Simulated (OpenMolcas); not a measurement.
# triplet SiH3F: a chain of runs

We compute the energy (UHF/STO-3G), then a single-point energy (CASSCF(2,2)/STO-3G), then a single-point energy (CASPT2(2,2)/STO-3G), then a single-point energy (SC-NEVPT2(2,2)/STO-3G), then the energy (MRCI(2,2)/STO-3G) of triplet SiH3F. 

The calculation is run with OpenMolcas 26.06.

2 further runs of the same task are left out: 1 for a known fault of the program, 1 set aside as unsound or not needed.

## 1. The structure to begin with

The species is SiH3F (5 atoms), meant as a triplet with charge 0. As SMILES of the parent species, `F[SiH3]`. The shape is that of a PBE0-D4/def2-TZVP optimisation. That shape belongs to the parent species and isn't relaxed for this state.

Bond lengths: F1–Si2 1.600 Å, Si2–H3 1.482 Å, Si2–H4 1.482 Å, Si2–H5 1.482 Å. Angles: F1–Si2–H3 108.3°, F1–Si2–H4 108.3°, F1–Si2–H5 108.3°, H3–Si2–H4 110.6°, H3–Si2–H5 110.6°, H4–Si2–H5 110.6°.

## 2. A single-point energy at UHF/STO-3G (run 1)

step1.inp

```
>>> EXPORT MOLCAS_PRINT=2

&GATEWAY
 BasLib=$CurrDir
 Coord
 5
 bohr
 F     -2.40864492     0.30764741     1.62138501
 Si     0.08182514    -0.03647171    -0.05801459
 H     -0.69504127    -0.36396125    -2.72819761
 H      1.45244350    -2.30149745     0.85340032
 H      1.66390385     2.25519916     0.23319220
 Basis=STO-3G
 Group=NoSym

&SEWARD

&SCF
 UHF
 Spin=3
 Scramble=0.25
 PrOrbitals=1 1
```

The basis set STO-3G is read from a file made from the Basis Set Exchange's data (not shown).

The run is started by

```bash
$ export MOLCAS_MEM=1860
$ pymolcas step1.inp > step1.log
```

What it wrote, shortened:

```text
--- Start Module: gateway ---
[...]
--- Stop Module: gateway /rc=_RC_ALL_IS_WELL_ ---
--- Start Module: seward ---
[...]
      Basis functions           17
--- Stop Module: seward /rc=_RC_ALL_IS_WELL_ ---
--- Start Module: scf ---
[...]
       Convergence after  21 Iterations
[...]
::    Total SCF energy                               -385.0187966801
[...]
      Total spin, S                                     1.0005467861
[...]
      Total electronic charge=   26.000000
      Total            charge=   -0.000000
[...]
      Dipole Moment (debye):
      Origin of the operator (angstrom)=   -0.4343    0.0467    0.2913
                   X= -1.8190E+00               Y=  3.3360E-01               Z=  1.1618E+00           Total=  2.1840E+00
      Quadrupole Moment (debye*angstrom):
[...]
--- Stop Module: scf /rc=_RC_ALL_IS_WELL_ ---
[...]
```

It took 1.7 s on 1 thread of Arm Neoverse V2, shared host; peak memory 0.37 GiB.

## 3. A single-point energy at CASSCF(2,2)/STO-3G (run 2)

step2.inp

```
&GATEWAY
  BASLIB
  $CurrDir
  COORD
  5
  bohr
  F     -2.40864492     0.30764741     1.62138501
  Si     0.08182514    -0.03647171    -0.05801459
  H     -0.69504127    -0.36396125    -2.72819761
  H      1.45244350    -2.30149745     0.85340032
  H      1.66390385     2.25519916     0.23319220
  BASIS
  STO-3G
  GROUP
  NoSym

&SEWARD

&RASSCF
  FILEORB
  $CurrDir/step1.UnaOrb
  SPIN
  3
  NACTEL
  2 0 0
  INACTIVE
  12
  RAS2
  2
  ORBLISTING
  Nothing
  ORBAPPEAR
  Compact
```

The basis set STO-3G is read from a file made from the Basis Set Exchange's data (not shown).

The run is started by

```bash
$ export MOLCAS_MEM=1860
$ pymolcas step2.inp > step2.log
```

What it wrote, shortened:

```text
--- Start Module: gateway ---
[...]
--- Stop Module: gateway /rc=_RC_ALL_IS_WELL_ ---
--- Start Module: seward ---
[...]
      Basis functions           17
--- Stop Module: seward /rc=_RC_ALL_IS_WELL_ ---
--- Start Module: rasscf ---
[...]
      Number of active orbitals                  2
[...]
      Spin quantum number                      1.0
[...]
      Active orbitals                            2
[...]
      Number of CSFs                             1
[...]
      Number of root(s) required                 1
[...]
      Convergence after  9 iterations
[...]
      printout of CI-coefficients larger than  0.05 for root  1
      energy=    -385.018509
      conf/sym  11     Coeff  Weight
             1  uu   1.00000 1.00000
      Natural orbitals and occupation numbers for root  1
      sym 1:   1.000000   1.000000
      ************************************************************************************************************************
      *                                                    Final results                                                     *
[...]
::    RASSCF root number  1 Total energy:   -385.01850919
[...]
      Total electronic charge=   26.000000
      Total            charge=   -0.000000
[...]
      Dipole Moment (debye):
      Origin of the operator (angstrom)=   -0.4343    0.0467    0.2913
                   X= -1.8133E+00               Y=  3.4335E-01               Z=  1.1497E+00           Total=  2.1743E+00
      Quadrupole Moment (debye*angstrom):
[...]
--- Stop Module: rasscf /rc=_RC_ALL_IS_WELL_ ---
[...]
```

Wall time 1.5 s (1 thread of Arm Neoverse V2, shared host); peak memory 0.37 GiB.

## 4. A single-point energy at CASPT2(2,2)/STO-3G (run 3)

step3.inp

```
* FH3Si CASPT2
&GATEWAY
BASLIB = $CurrDir
COORD
5
bohr
F     -2.40864492     0.30764741     1.62138501
Si     0.08182514    -0.03647171    -0.05801459
H     -0.69504127    -0.36396125    -2.72819761
H      1.45244350    -2.30149745     0.85340032
H      1.66390385     2.25519916     0.23319220
BASIS = STO-3G
GROUP = NoSym
&SEWARD
&RASSCF
FILEORB = $CurrDir/step2.RasOrb
SPIN = 3
NACTEL = 2 0 0
INACTIVE = 12
RAS2 = 2
ORBLISTING = Nothing
ORBAPPEAR = Compact
&CASPT2
IMAGINARY = 0.1
FROZEN = 6
```

The basis set STO-3G is read from a file made from the Basis Set Exchange's data (not shown).

The run is started by

```bash
$ export MOLCAS_MEM=1860
$ pymolcas step3.inp > step3.log
```

What it wrote, shortened:

```text
--- Start Module: gateway ---
[...]
--- Stop Module: gateway /rc=_RC_ALL_IS_WELL_ ---
[...]
      Basis functions           17
[...]
--- Start Module: rasscf ---
[...]
      Number of active orbitals                  2
[...]
      Spin quantum number                      1.0
[...]
      Active orbitals                            2
[...]
      Number of CSFs                             1
[...]
      Number of root(s) required                 1
[...]
      Convergence after  4 iterations
[...]
      printout of CI-coefficients larger than  0.05 for root  1
      energy=    -385.018509
      conf/sym  11     Coeff  Weight
             1  uu   1.00000 1.00000
      Natural orbitals and occupation numbers for root  1
      sym 1:   1.000000   1.000000
      ************************************************************************************************************************
      *                                                    Final results                                                     *
[...]
::    RASSCF root number  1 Total energy:   -385.01850919
[...]
      Total electronic charge=   26.000000
      Total            charge=   -0.000000
[...]
      Dipole Moment (debye):
      Origin of the operator (angstrom)=   -0.4343    0.0467    0.2913
                   X= -1.8133E+00               Y=  3.4338E-01               Z=  1.1497E+00           Total=  2.1743E+00
      Quadrupole Moment (debye*angstrom):
[...]
--- Stop Module: rasscf /rc=_RC_ALL_IS_WELL_ ---
--- Start Module: caspt2 ---
[...]
 ###    WARNING: User changed nr of frozen orbitals.                         ###
 ###############################################################################
[...]
      E2 (Variational):          -0.0384908581
      Total energy:            -385.0570000519
[...]
      Reference weight:           0.98038
[...]
::    CASPT2 Root  1     Total energy:   -385.05700005
[...]
--- Stop Module: caspt2 /rc=_RC_ALL_IS_WELL_ ---
[...]
```

Run time: 1.5 s. Hardware: 1 thread of Arm Neoverse V2, shared host; peak memory 0.37 GiB.

[end of part 1 of 2]
